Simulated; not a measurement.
# A relaxation, step by step

C2H3ClO (SMILES [C-]#[O+].CCl), closed shell, PBE0-D4/def2-TZVP. Settings:

```yaml
hamiltonian: {xc: pbe0, dispersion: d4}
relax: {f_tol: 0.005, max_steps: 200}
```

Start (the SMILES describes the start alone):

C1  (-0.039, 0.296, -2.729)
O2  (0.877, -0.179, -2.233)
C3  (-0.056, -0.083, 1.058)
Cl4  (-1.461, 0.666, 0.239)
H5  (-0.391, -0.993, 1.589)
H6  (0.368, 0.640, 1.779)
H7  (0.702, -0.347, 0.297)
(Å)

```json
{"step": "1", "energy less the last (meV)": "50.2", "largest force component (eV/Å)": "1.773"}
{"step": "2", "energy less the last (meV)": "3.9", "largest force component (eV/Å)": "0.169"}
{"step": "3 (rejected trial)", "energy less the last (meV)": "6.2", "largest force component (eV/Å)": "0.773"}
{"step": "4", "energy less the last (meV)": "1.2", "largest force component (eV/Å)": "0.301"}
{"step": "5", "energy less the last (meV)": "0.3", "largest force component (eV/Å)": "0.077"}
{"step": "6", "energy less the last (meV)": "0.1", "largest force component (eV/Å)": "0.076"}
{"step": "7", "energy less the last (meV)": "0.0", "largest force component (eV/Å)": "0.029"}
{"step": "8", "energy less the last (meV)": "0.0", "largest force component (eV/Å)": "0.000"}
```

Step 2, positions (Å) and forces (eV/Å):

| atom | x | y | z | Fx | Fy | Fz |
| --- | --- | --- | --- | --- | --- | --- |
| C1 | 0.029 | 0.284 | -2.911 | 0.139 | -0.072 | 0.076 |
| O2 | 0.913 | -0.180 | -2.391 | -0.152 | 0.078 | -0.068 |
| C3 | -0.069 | -0.084 | 1.123 | -0.002 | 0.006 | -0.042 |
| Cl4 | -1.500 | 0.670 | 0.373 | 0.169 | -0.087 | 0.065 |
| H5 | -0.388 | -0.991 | 1.641 | 0.053 | 0.143 | -0.078 |
| H6 | 0.365 | 0.627 | 1.829 | -0.067 | -0.115 | -0.108 |
| H7 | 0.649 | -0.327 | 0.335 | -0.140 | 0.048 | 0.155 |

Step 5, positions (Å) and forces (eV/Å):

```tsv
atom	x	y	z	Fx	Fy	Fz
C1	0.031	0.286	-2.941	-0.043	0.023	-0.026
O2	0.864	-0.162	-2.335	0.044	-0.023	0.025
C3	-0.061	-0.088	1.122	-0.077	0.042	-0.057
Cl4	-1.468	0.659	0.335	0.041	-0.021	0.020
H5	-0.392	-0.983	1.639	0.003	-0.023	0.018
H6	0.358	0.627	1.825	0.018	0.009	0.022
H7	0.669	-0.339	0.356	0.015	-0.007	-0.001
```

Step 6, positions (Å) and forces (eV/Å):

```tsv
atom	x	y	z	Fx	Fy	Fz
C1	0.017	0.291	-2.919	0.075	-0.040	0.049
O2	0.876	-0.166	-2.354	-0.076	0.040	-0.049
C3	-0.061	-0.087	1.121	-0.052	0.028	-0.033
Cl4	-1.462	0.657	0.324	0.021	-0.011	0.011
H5	-0.396	-0.981	1.641	0.002	-0.017	0.012
H6	0.354	0.628	1.826	0.013	0.007	0.015
H7	0.673	-0.342	0.361	0.017	-0.007	-0.006
```

Last step (8):

```
7
angstrom
C 0.0166 0.2920 -2.9204
O 0.8739 -0.1651 -2.3544
C -0.0624 -0.0868 1.1211
Cl -1.4603 0.6558 0.3214
H -0.3961 -0.9808 1.6424
H 0.3538 0.6287 1.8262
H 0.6746 -0.3437 0.3637
```

The run took about 12 s on 4 CPU threads of an Arm Neoverse V1 (shared host).
